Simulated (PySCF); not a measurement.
All of these have the formula C4H12Si. Theory: TDDFT wB97X-D/def2-SVPD, vertical, gas phase, core orbitals frozen in the response in PySCF. Geometries: PBE0-D3(BJ)/def2-SVP; one conformer of each isolated species. Triplets are in the Tamm–Dancoff approximation.

A. `C[Si](C)(C)C`
B. `CCC[SiH2]C`
C. `[H][Si]([H])([H])C(C)(C)C`

Lowest singlet levels (six at most, fewer where fewer were computed) with oscillator strengths:

1. 8.27 eV (f 0.278 summed over 3 states); 9.26 eV (f 0.000); 9.43 eV (f 0.149 summed over 3 states); 9.50 eV (f 0.000 summed over 3 states); T1 8.11 eV
2. 7.66 eV (f 0.001); 8.36 eV (f 0.009 summed over 2 states); 8.54 eV (f 0.497); 8.89 eV (f 0.056 summed over 2 states); 9.06 eV (f 0.034); 9.26 eV (f 0.143 summed over 2 states) [of 10 roots; the last level is left out, as the window may have cut its degenerate partner]; T1 7.31 eV
3. 8.23 eV (f 0.035); 8.51 eV (f 0.032); 8.73 eV (f 0.087); 8.82 eV (f 0.061); 8.91 eV (f 0.018); 8.99 eV (f 0.029)

**Question.** Match each spectrum to its molecule.

**Answer.** 1 = A, 2 = C, 3 = B.
- A: S1 at 8.27 eV, HOMO-2/HOMO-1/HOMO→LUMO (≥89%); Löwdin shares by element: HOMO (one of a set within 0.03 eV) carbon 50% or more, silicon 20%, hydrogen 5% or more (atoms not listed hold the other 25%); LUMO carbon 25% or more, silicon 19% (atoms not listed hold the other 56%); HOMO -10.21 and LUMO 2.11 eV; point group Td, 4 of its 10 listed states under f = 0.0005.
- B: S1 at 8.23 eV, HOMO→LUMO (83%); Löwdin shares by element: HOMO carbon 52% or more, silicon 21% (atoms not listed hold the other 26%); LUMO silicon 26%, carbon 21% or more, hydrogen 6% or more (atoms not listed hold the other 47%); HOMO -10.12 and LUMO 2.25 eV.
- C: S1 at 7.66 eV, HOMO→LUMO (89%); Löwdin shares by element: HOMO carbon 47% or more, silicon 22% (atoms not listed hold the other 32%); LUMO silicon 26%, carbon 25% or more (atoms not listed hold the other 49%); HOMO -9.72 and LUMO 2.06 eV.
A and B have S1 within 0.04 eV of each other; their strongest listed levels stand at 8.27 eV (f 0.278) and 8.73 eV (f 0.087).

A slash joins orbitals within 0.01 eV of each other, whose weights are summed (≥ marks a lower bound).

Without π bonds the low states are Rydberg-like; a valence basis with one diffuse set may place them up to an eV too high.

Time and hardware: 3 timed runs behind this (TDDFT wB97X-D/def2-SVPD; inputs of 17 atoms) took 29 to 68 s of wall time each, on one thread of various Arm Neoverse and Intel Xeon processors. The hosts were shared with other jobs, which can slow a run.
